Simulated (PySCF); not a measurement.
Gas-phase reaction: 2 (CH₃)₃Si + C₅H₆ (cyclopentadiene) ⇌ 2 CH₃SiH₃ + 3 C₃H₄ (propyne)

Computed with PySCF and rigid-rotor harmonic-oscillator thermochemistry at 1 bar. † marks an energy on the PBE0/def2-TZVP geometry and frequencies; other levels use their own. MP2 freezes the core. 6-31G* has spherical d functions here. Open shells (unrestricted): (CH₃)₃Si (multiplicity 2); the rest are closed-shell singlets. B3LYP is the form with VWN-RPA correlation. (CH₃)₃Si: computed as isolated molecules; such fragments, hydroxides, amides, oligomers or adducts are transient or little studied in the gas. MP2 isn't extrapolated to the basis-set limit; its ΔH°(298 K) is 313.3 kJ in def2-SVP and 325.1 kJ in def2-TZVPP. The harmonic model lacks anharmonicity and excited electronic states, which grow with temperature; levels with a mode under 35 cm⁻¹ are left out. Internal rotation in (CH₃)₃Si, CH₃SiH₃ is treated as a harmonic vibration of one conformer, which makes the entropy rough.

| level | ΔE electronic, kJ | ΔH°(298 K), kJ | ΔS°(298 K), J/K | ΔG°(2500 K), kJ |
|---|---|---|---|---|
| B3LYP/6-31G* | 374 | 320 | 304 | -416 |
| HF/def2-TZVP† | 335 | 283 | 303 | -443 |
| M06-2X/def2-TZVP† | 381 | 329 | 303 | -397 |
| MP2/def2-TZVPP† | 377 | 325 | 303 | -401 |
| r2SCAN/def2-TZVP† | 438 | 387 | 303 | -339 |
| LDA/def2-TZVP† | 509 | 458 | 303 | -268 |
| ωB97X-V/def2-TZVP† | 397 | 345 | 303 | -381 |
ΔH° is lowest at HF/def2-TZVP† and highest at LDA/def2-TZVP†. No reference value is set beside these.
